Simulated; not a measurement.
Born–Oppenheimer molecular dynamics of H6N2Si (9 atoms, charge 0, multiplicity 1). It starts at the highest image of a converged band. Of that band: Neighbouring images differ by up to 1.5 eV, so the band resolves the path poorly. A vibrational analysis at the climbing image gives one clearly imaginary mode, 1236i cm⁻¹: a first-order saddle point.

The calculation used an electronic-structure code, RKS PBE0-D4/def2-mTZVP.

| Quantity | Value |
| --- | --- |
| ensemble | NVE (velocity Verlet) |
| time step | 0.5 fs |
| steps asked | 200 |
| starting velocities drawn for | 100 K |
| seed | 7054 |

First frame:

```xyz
9
Properties=species:S:1:pos:R:3
Si 0.474 -0.082 -0.459
H -0.779 -1.183 -0.854
H 0.126 -1.138 -1.505
N -0.567 1.285 -0.603
N 0.715 -0.813 1.086
H -1.423 1.409 -0.086
H -0.171 2.171 -0.874
H 1.629 -0.756 1.505
H -0.004 -0.893 1.789
```

Task: How far do the bonds stretch over the last three quarters of this one trajectory? (Pairs bonded in most of those frames.)

Result: 
```json
{"bond": "Si1–H2", "mean (Å)": "1.559", "spread (Å)": "0.094", "shortest": "1.42", "longest": "1.74"}
{"bond": "Si1–H3", "mean (Å)": "1.550", "spread (Å)": "0.098", "shortest": "1.39", "longest": "1.75"}
{"bond": "Si1–N4", "mean (Å)": "1.740", "spread (Å)": "0.031", "shortest": "1.67", "longest": "1.78"}
{"bond": "Si1–N5", "mean (Å)": "1.740", "spread (Å)": "0.022", "shortest": "1.69", "longest": "1.77"}
{"bond": "N4–H6", "mean (Å)": "1.019", "spread (Å)": "0.018", "shortest": "0.99", "longest": "1.06"}
{"bond": "N4–H7", "mean (Å)": "1.016", "spread (Å)": "0.018", "shortest": "0.98", "longest": "1.05"}
{"bond": "N5–H8", "mean (Å)": "1.013", "spread (Å)": "0.005", "shortest": "1.00", "longest": "1.02"}
{"bond": "N5–H9", "mean (Å)": "1.016", "spread (Å)": "0.006", "shortest": "1.00", "longest": "1.03"}
```

Mean temperature of the second half: 1725 K. The conserved energy stayed within 0.39 meV per atom of its start (net change -0.023 meV per atom), so the integration is sound. The system heated up, since it started high on the potential surface and ran downhill. A run of 0.1 ps of so small a system gives no equilibrium averages. The orbitals stay closed-shell, which can raise the energy where a bond breaks towards radicals; this wasn't checked here.

Run time: 4 min on 2 threads of Arm Neoverse V2, on a shared host, peak memory 0.13 GiB.
